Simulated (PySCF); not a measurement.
**MP2/STO-6G run of BCl (SMILES [B]Cl)**

What is the energy change on altering one bond length of BCl at MP2/STO-6G? The job is set up through a Python script.

Program for the calculation: PySCF 2.14.0.

17 further runs of the same task are left out: 7 that didn't finish, 10 set aside as unsound or not needed.

## (1) The molecule

BCl has 2 atoms, charge 0, and is taken as a singlet. As SMILES, `[B]Cl`. Geometry: relaxed at PBE0-D4/def2-TZVP.

Bond lengths: B1–Cl2 1.718 Å.

## (2) The energy at MP2/STO-6G

Input file calc.py:

```python
# BCl
from pyscf import gto, mp

mol = gto.M(
    atom='''
B    0.000000   0.000000  -0.069660
Cl   0.000000   0.000000   1.648190
''',
    basis='sto-6g',
    spin=0,
    charge=0,
    max_memory=1860,
    verbose=3,
)

myscf = mol.RHF()
myscf.conv_tol = 1e-10
myscf.kernel()
if not myscf.converged:
    myscf = myscf.newton().run(myscf.mo_coeff, myscf.mo_occ)

pt = mp.MP2(myscf, frozen=6).run()
etot = pt.e_tot
print(f'total energy: {etot:.8f} hartree')
```

The run is started by

```
$ OMP_NUM_THREADS=1 python calc.py
```

Log:

```text
converged SCF energy = -482.502731429816
E(RMP2) = -482.542200109014  E_corr = -0.0394686791971185
E(SCS-RMP2) = -482.545028944266  E_corr = -0.0422975144496435
total energy: -482.54220011 hartree
```

It took 0.76 s on 1 thread of Arm Neoverse V2, shared host; peak memory 0.11 GiB.

## (3) The distorted shape at the same level

Input file calc.py:

```python
from pyscf import gto, scf, mp

mol = gto.M(
    atom=[
    ('B', (-0.000000, -0.000000, -0.413210)),
    ('Cl', (0.000000, 0.000000, 1.648190)),
],
    max_memory=1860,
    basis='sto-6g',
    verbose=4,
    spin=0,
    charge=0,
)

myscf = scf.RHF(mol)
myscf.conv_tol = 1e-10
myscf.kernel()
if not myscf.converged:
    myscf = myscf.newton().run(myscf.mo_coeff, myscf.mo_occ)

pt = mp.MP2(myscf, frozen=6).run()
energy = pt.e_tot
print(f'total energy: {energy:.8f} hartree')
```

The run is started by

```
$ OMP_NUM_THREADS=1 python calc.py
```

Log:

```text
PySCF version 2.14.0

[INPUT] num. atoms = 2
[INPUT] num. electrons = 22
[INPUT] charge = 0
[INPUT] spin (= nelec alpha-beta = 2S) = 0
[INPUT] symmetry False subgroup None
[INPUT] Mole.unit = angstrom
[INPUT] Symbol           X                Y                Z      unit          X                Y                Z       unit  Magmom
[INPUT]  1 B      0.000000000000   0.000000000000  -0.413210000000 AA    0.000000000000   0.000000000000  -0.780853731932 Bohr   0.0
[INPUT]  2 Cl     0.000000000000   0.000000000000   1.648190000000 AA    0.000000000000   0.000000000000   3.114627701247 Bohr   0.0

nuclear repulsion = 21.82015277394
number of shells = 8
number of NR pGTOs = 84
number of NR cGTOs = 14
basis = sto-6g
ecp = {}

******** <class 'pyscf.scf.hf.RHF'> ********
method = RHF
initial guess = minao
damping factor = 0
level_shift factor = 0
DIIS = <class 'pyscf.scf.diis.CDIIS'>
diis_start_cycle = 1
diis_space = 8
diis_damp = 0
SCF conv_tol = 1e-10
SCF conv_tol_grad = None
SCF max_cycles = 50
direct_scf = True
direct_scf_tol = 1e-13
Set gradient conv threshold to 1e-05
Initial guess from minao.
init E= -481.923206173596
  HOMO = -0.261521418567775  LUMO = 0.169095543619801  gap/eV = 11.71768
cycle= 1 E= -482.418905131507  delta_E= -0.496  |g|= 0.26  |ddm|= 1.38
  HOMO = -0.280971380522697  LUMO = 0.104403615846609  gap/eV = 10.48659
cycle= 2 E= -482.478554106409  delta_E= -0.0596  |g|= 0.0618  |ddm|= 0.888
  HOMO = -0.324073531925916  LUMO = 0.182557446957578  gap/eV = 13.78613
cycle= 3 E= -482.481384989095  delta_E= -0.00283  |g|= 0.0204  |ddm|= 0.135
  HOMO = -0.328413382069013  LUMO = 0.185115383613969  gap/eV = 13.97383
cycle= 4 E= -482.481967134751  delta_E= -0.000582  |g|= 0.00413  |ddm|= 0.0997
  HOMO = -0.326073158442657  LUMO = 0.184277032202091  gap/eV = 13.88734
cycle= 5 E= -482.481992250338  delta_E= -2.51e-05  |g|= 0.00129  |ddm|= 0.0242
  HOMO = -0.326982496090205  LUMO = 0.185036100003332  gap/eV = 13.93274
cycle= 6 E= -482.481993606217  delta_E= -1.36e-06  |g|= 0.00017  |ddm|= 0.0044
  HOMO = -0.326859520344533  LUMO = 0.184970033590219  gap/eV = 13.92759
cycle= 7 E= -482.481993642885  delta_E= -3.67e-08  |g|= 1.3e-05  |ddm|= 0.000666
  HOMO = -0.326855267782859  LUMO = 0.184963689656111  gap/eV = 13.92730
cycle= 8 E= -482.481993643051  delta_E= -1.66e-10  |g|= 1.73e-07  |ddm|= 4.34e-05
  HOMO = -0.326855119374875  LUMO = 0.184963614470928  gap/eV = 13.92730
cycle= 9 E= -482.481993643051  delta_E= -1.14e-13  |g|= 2.83e-08  |ddm|= 6.74e-07
  HOMO = -0.326855108518662  LUMO = 0.184963613374574  gap/eV = 13.92730
Extra cycle  E= -482.481993643051  delta_E= 5.68e-14  |g|= 7.29e-09  |ddm|= 7.5e-08
converged SCF energy = -482.481993643051

******** <class 'pyscf.mp.mp2.RMP2'> ********
nocc = 5, nmo = 8
frozen orbitals 6
E(RMP2) = -482.522593496026  E_corr = -0.0405998529745951
E(SCS-RMP2) = -482.527047674584  E_corr = -0.045054031532717
E_corr(same-spin) = -0.00422976004245821
E_corr(oppo-spin) = -0.0363700929321369
total energy: -482.52259350 hartree
```

Wall time 0.76 s (1 thread of Arm Neoverse V2, shared host); peak memory 0.11 GiB.

## (4) Outcome

Level: MP2/STO-6G, 6 core orbitals frozen.

| quantity | value |
| --- | --- |
| first shape: total energy | -482.54220 Eh |
| first shape: dipole moment (Hartree–Fock density) | 0.34 D |
| first shape: HOMO energy (Hartree–Fock orbitals) | -8.25 eV |
| first shape: LUMO energy (Hartree–Fock orbitals) | 6.37 eV |
| first shape: HOMO–LUMO gap (Hartree–Fock orbitals) | 14.62 eV |
| first shape: correlation energy (6 core orbitals frozen) | -39.5 mEh |
| distorted shape: total energy | -482.52259 Eh |
| distorted shape: dipole moment (Hartree–Fock density) | 2.58 D |
| distorted shape: HOMO energy (Hartree–Fock orbitals) | -8.89 eV |
| distorted shape: LUMO energy (Hartree–Fock orbitals) | 5.03 eV |
| distorted shape: HOMO–LUMO gap (Hartree–Fock orbitals) | 13.93 eV |
| distorted shape: correlation energy (6 core orbitals frozen) | -40.6 mEh |
| energy change with the B1–Cl2 bond stretched from 1.718 to 2.061 Å | 0.534 eV |

What this shows: With the B1–Cl2 bond stretched from 1.718 to 2.061 Å the energy rises by 0.53 eV (51.5 kJ/mol). The first shape isn't relaxed at this level, so the change isn't measured from a minimum. The minimal basis adds a large error of its own.
